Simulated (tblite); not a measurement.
Compound: C₃H₂ClF.
Bonds: F1–C2, C2–C3 (double), C3–Cl4, C3–C5, C2–C5. Hydrogens: H6, H7 on C5.

The geometry is computed with GFN2-xTB (gas phase).

**Question.** Give the optimised bond lengths and angles.

**Answer.** 
| bond | length (bohr) |
| --- | --- |
| F1–C2 | 2.488 |
| C2=C3 | 2.448 |
| C3–Cl4 | 3.167 |
| C3–C5 | 2.879 |
| C2–C5 | 2.832 |
| C5–H6, C5–H7 | 2.049 |

Bonds in one row agree within 0.02 bohr and their mean is given. A selection of angles:
| angle | degrees |
| --- | --- |
| F1–C2–C3 | 150.6 |
| F1–C2–C5 | 143.8 |
| C3–C2–C5 | 65.6 |
| C2–C3–Cl4 | 152.3 |
| C2–C3–C5 | 63.6 |
| Cl4–C3–C5 | 144.1 |
| C3–C5–H6 | 119.5 |
| C2–C5–C3 | 50.8 |
| C2–C5–H6 | 119.8 |
| H6–C5–H7 | 113.6 |

Dihedral angles: F1–C2–C3–Cl4 0° (synperiplanar); F1–C2–C5–C3 180° (antiperiplanar).

The 3-membered ring C2–C3–C5 has internal angles of 50.8° to 65.6°. The 5 heavy atoms lie in one plane (0.000 Å rms). The 3 C–C bonds span 1.296 Å (C2=C3, drawn double) to 1.523 Å (C3–C5, drawn single), a spread of 0.227 Å.

Point group: Cs (tolerance 0.08 Å). Its GFN2-xTB frequencies are all real (lowest 206 cm⁻¹).

The run took 0.11 s wall on an Arm Neoverse N1 with one thread (shared host). This is the geometry optimisation.
